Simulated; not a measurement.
Born–Oppenheimer molecular dynamics of CH$_{5}$O (7 atoms, charge 0, multiplicity 2). It starts from a rough guess of a transition structure, not a stationary point.

Theory: UKS B3LYP/def2-SVP.

```yaml
ensemble: NVE (velocity Verlet)
time_step: 0.5 fs
steps_asked: 150
starting_velocities_drawn_for: 300 K
seed: 265001
```

First frame:

```xyz
7
Properties=species:S:1:pos:R:3
H -0.914 -0.329 -0.507
C 0.218 -0.261 0.313
O 1.126 0.641 -0.208
H -1.700 -0.337 -1.091
H 0.639 -1.259 0.271
H -0.182 0.004 1.290
H 0.814 1.541 -0.068
```

Problem. What does the run give?

Solution. All steps were run.

```
steps done                                               : 150
time covered                                             : 75 fs
mean temperature over the second half                    : 909 K
spread of the potential energy over the second half      : 3.5 meV per atom
mean potential energy of the second half above the start : -56.2 meV per atom
```

The conserved energy stayed within 0.21 meV per atom of its start (net change 0.064 meV per atom), so the integration is sound. The system heated up, since it started high on the potential surface and ran downhill. A run of 0.075 ps of so small a system gives no equilibrium averages.

Problem. What happens to the structure?

Solution. The step under study would form H1–H4 and break H1–C2. These pairs go: H1–H4 0.98 → 0.78 Å, H1–C2 1.40 → 6.18 Å. In the last frame they stand as after the step (other bonds may differ from the relaxed reactants and products). It ends as CH3O + H2. Pairs count as bonded within 1.25 times the sum of covalent radii (0.12 Å more for H–H). This is one draw of velocities; another would differ in detail.

Problem. How do temperature and energy run in time?

Solution. 
```tsv
time (fs)	T (K)	potential energy less start (eV)	conserved less start (meV/atom)
0.0	300	0.000	0.00
2.5	248	0.034	0.10
5.0	249	0.033	0.03
7.5	182	0.077	0.10
10.0	256	0.029	0.04
12.5	352	-0.033	0.09
15.0	502	-0.130	0.04
17.5	603	-0.196	0.02
20.0	739	-0.284	-0.03
22.5	762	-0.298	0.15
25.0	914	-0.398	-0.11
27.5	871	-0.368	0.10
30.0	918	-0.399	0.06
32.5	928	-0.406	0.00
35.0	947	-0.418	0.03
37.5	902	-0.388	0.12
40.0	969	-0.433	-0.06
42.5	907	-0.391	0.15
45.0	960	-0.427	-0.01
47.5	932	-0.409	0.01
50.0	902	-0.388	0.13
52.5	917	-0.399	0.03
55.0	927	-0.405	-0.03
57.5	879	-0.373	0.14
60.0	873	-0.370	0.07
62.5	905	-0.391	-0.06
65.0	833	-0.343	0.18
67.5	910	-0.394	0.00
70.0	889	-0.381	0.05
72.5	914	-0.397	0.09
75.0	910	-0.394	0.06
```

Time of the run: 3.9 min on 1 CPU thread of a shared host.
